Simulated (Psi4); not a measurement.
# BNH2Cl (SMILES N[B]Cl) at UBHLYP/def2-TZVP

What is the energy change on altering one bond length of BNH2Cl at UBHLYP/def2-TZVP? 

Program for the calculation: Psi4 1.11.

## (1) Starting point

The species is BNH2Cl (5 atoms), meant as a doublet with charge 0. As SMILES, `N[B]Cl`. The coordinates come from a PBE0-D4/def2-TZVP relaxation. This is one conformer, not always the lowest.

Bond lengths: N1–B2 1.376 Å, B2–Cl3 1.746 Å, N1–H4 1.005 Å, N1–H5 1.010 Å. Angles: N1–B2–Cl3 124.3°, B2–N1–H4 122.3°, B2–N1–H5 123.4°, H4–N1–H5 114.3°.

## (2) Energy and forces at UBHLYP/def2-TZVP

job.in reads:

```
memory 1600 MB

molecule m {
  0 2
  N
  B 1 r2
  Cl 2 r3 1 a3
  H 1 r4 2 a4 3 d4
  H 1 r5 4 a5 2 d5

  r2 = 1.376407
  r3 = 1.745904
  a3 = 124.34686
  r4 = 1.005235
  a4 = 122.25328
  d4 = 179.98145
  r5 = 1.010444
  a5 = 114.34434
  d5 = 179.99344
  units angstrom
  symmetry c1
}

set globals {
  basis                def2-TZVP
  reference            uks
  puream               true
  e_convergence        1e-09
  d_convergence        1e-08
  scf_type             pk
  dft_radial_points    99
  dft_spherical_points 590
  maxiter              200
}

e, wfn = gradient('bhhlyp', return_wfn=True)
oeprop(wfn, 'DIPOLE', 'WIBERG_LOWDIN_INDICES', 'MULLIKEN_CHARGES')
```

Started as:

```sh
$ psi4 -i job.in -o job.out -n 1
```

job.out (excerpt; [...] marks lines left out):

```text
[...]
  Running in c1 symmetry.
[...]
  Nuclear repulsion =   77.618070041028588
[...]
  Multiplicity = 2
[...]
  Nalpha       = 16
  Nbeta        = 15
[...]
    Number of basis functions: 111
[...]
   @UKS iter   1:  -540.82530580580169   -3.01002e-01   6.33470e-03 DIIS/ADIIS
[...]
   @UKS iter  13:  -541.02060521986073   -9.54969e-12   5.43870e-09 DIIS
[...]
   @S^2 Observed:                7.529242089E-01
[...]
    Orbital Energies [Eh]
    ---------------------
    Alpha Occupied:
       1A   -102.788562     2A    -14.815102     3A     -9.877189
       4A     -7.526871     5A     -7.522780     6A     -7.522764
       7A     -7.141047     8A     -1.016661     9A     -0.943439
      10A     -0.620092    11A     -0.607572    12A     -0.500158
      13A     -0.423391    14A     -0.403228    15A     -0.361701
      16A     -0.258119
    Alpha Virtual:
      17A      0.043049    18A      0.055653    19A      0.100953
      20A      0.116381    21A      0.143371    22A      0.166141
      23A      0.166457    24A      0.216859    25A      0.297303
[...]
  @UKS Final Energy:  -541.02060521986073
   => Energetics <=
    Nuclear Repulsion Energy =             77.6180700410285880
    One-Electron Energy =                -898.2375881644223909
    Two-Electron Energy =                 300.1672958036250520
    DFT Exchange-Correlation Energy =     -20.5683829000919260
    Empirical Dispersion Energy =           0.0000000000000000
    VV10 Nonlocal Energy =                  0.0000000000000000
    Total Energy =                       -541.0206052198607267
[...]
  -Total Gradient:
     Atom            X                  Y                   Z
    ------   -----------------  -----------------  -----------------
       1        0.000000920496    -0.000242932816     0.002518269312
       2        0.000007226766    -0.000220383169     0.006128357917
       3       -0.000004795937     0.000546955677    -0.000524858089
       4       -0.000007416825     0.006339711963    -0.003809358925
       5        0.000004072100    -0.006419361216    -0.004313094188
[...]
 Multipole Moments:
 ------------------------------------------------------------------------------------
     Multipole            Electronic (a.u.)      Nuclear  (a.u.)        Total (a.u.)
 ------------------------------------------------------------------------------------
 L = 1.  Multiply by 2.5417464519 to convert [e a0] to [Debye]
 Dipole X            :          0.0000643           -0.0001008           -0.0000365
 Dipole Y            :         -1.1578049            1.3281454            0.1703406
 Dipole Z            :          3.4782379           -4.5033510           -1.0251131
 Magnitude           :                                                    1.0391693
[...]
  Mulliken Charges: (a.u.)
   Center  Symbol    Alpha    Beta     Spin     Total
       1     N     3.69224  3.74546 -0.05322 -0.43770
       2     B     2.91618  1.96958  0.94660  0.11424
       3    CL     8.62058  8.55820  0.06238 -0.17878
       4     H     0.36711  0.37136 -0.00425  0.26153
       5     H     0.40390  0.35541  0.04849  0.24070
   Total alpha = 16.00000, Total beta = 15.00000, Total charge = -0.00000
  Wiberg Bond Indices using Orthogonal Lowdin Orbitals:
  Total Bond Index:
[...]
```

It took 23 s on 1 thread of Intel Xeon 6975P-C (Granite Rapids), shared host; peak memory 0.63 GiB.

## (3) The distorted shape at the same level

job.inp reads:

```
memory 1600 mb

molecule geom {
  0 2
  N
  B 1 r2
  Cl 2 r3 1 a3
  H 1 r4 2 a4 3 d4
  H 1 r5 4 a5 2 d5

  r2 = 1.7893
  r3 = 1.745904
  a3 = 124.34685
  r4 = 1.005235
  a4 = 122.25328
  d4 = 179.98145
  r5 = 1.010444
  a5 = 114.34434
  d5 = 179.99344
  symmetry c1
}

set basis def2-TZVP
set reference uks
set puream true
set e_convergence 1e-09
set d_convergence 1e-08
set scf_type pk
set dft_radial_points 99
set dft_spherical_points 590
set maxiter 200

E = gradient('bhhlyp')
```

Started as:

```sh
$ psi4 job.inp job.out -n 1
```

job.out (excerpt; [...] marks lines left out):

```text
[...]
  Running in c1 symmetry.
[...]
  Nuclear repulsion =   70.941855035337028
[...]
  Multiplicity = 2
[...]
  Nalpha       = 16
  Nbeta        = 15
[...]
    Number of basis functions: 111
[...]
   @UKS iter   1:  -540.73610265028162   -5.20766e-01   6.38013e-03 DIIS/ADIIS
[...]
   @UKS iter  15:  -540.94728021998753   -1.59162e-12   2.69271e-09 DIIS
[...]
   @S^2 Observed:                7.536158209E-01
[...]
  @UKS Final Energy:  -540.94728021998753
   => Energetics <=
    Nuclear Repulsion Energy =             70.9418550353370279
    One-Electron Energy =                -884.6910380986391829
    Two-Electron Energy =                 293.2930214648089304
    DFT Exchange-Correlation Energy =     -20.4911186214943228
    Empirical Dispersion Energy =           0.0000000000000000
    VV10 Nonlocal Energy =                  0.0000000000000000
    Total Energy =                       -540.9472802199875332
[...]
 Multipole Moments:
 ------------------------------------------------------------------------------------
     Multipole            Electronic (a.u.)      Nuclear  (a.u.)        Total (a.u.)
 ------------------------------------------------------------------------------------
 L = 1.  Multiply by 2.5417464519 to convert [e a0] to [Debye]
 Dipole X            :          0.0000492           -0.0001008           -0.0000516
 Dipole Y            :         -1.3550701            1.3281456           -0.0269245
 Dipole Z            :          4.9628266           -5.2759864           -0.3131599
 Magnitude           :                                                    0.3143152
[...]
  -Total Gradient:
     Atom            X                  Y                   Z
    ------   -----------------  -----------------  -----------------
       1       -0.000001666346     0.006384077484    -0.103900860379
       2        0.000004564562     0.007735471520     0.113607370001
       3       -0.000002589540    -0.011846292278     0.012495815465
       4       -0.000003575602     0.003797247866    -0.010865260252
       5        0.000003265268    -0.006070679980    -0.011332914896
[...]
```

It took 25 s on 1 thread of Intel Xeon 6975P-C (Granite Rapids), shared host; peak memory 0.63 GiB.

## (4) Results

Level: UBHLYP/def2-TZVP.

| quantity | value |
| --- | --- |
| first shape: total energy | -541.02061 Eh |
| first shape: dipole moment | 2.64 D |
| first shape: HOMO energy (highest over α and β) | -7.02 eV |
| first shape: LUMO energy (lowest over α and β) | -0.64 eV |
| first shape: ⟨S²⟩ | 0.753 |
| first shape: largest force on an atom | 0.398 eV/Å |
| distorted shape: total energy | -540.94728 Eh |
| distorted shape: dipole moment | 0.80 D |
| distorted shape: HOMO energy (highest over α and β) | -7.92 eV |
| distorted shape: LUMO energy (lowest over α and β) | -1.38 eV |
| distorted shape: ⟨S²⟩ | 0.754 |
| distorted shape: largest force on an atom | 5.855 eV/Å |
| energy change with the N1–B2 bond stretched from 1.376 to 1.789 Å | 1.995 eV |

**Reading.** With the N1–B2 bond stretched from 1.376 to 1.789 Å the energy rises by 2.00 eV (193 kJ/mol). The first shape isn't relaxed at this level, so the change isn't measured from a minimum. The largest force (first shape) is 0.40 eV/Å: the shape isn't a stationary point for this species at this level.
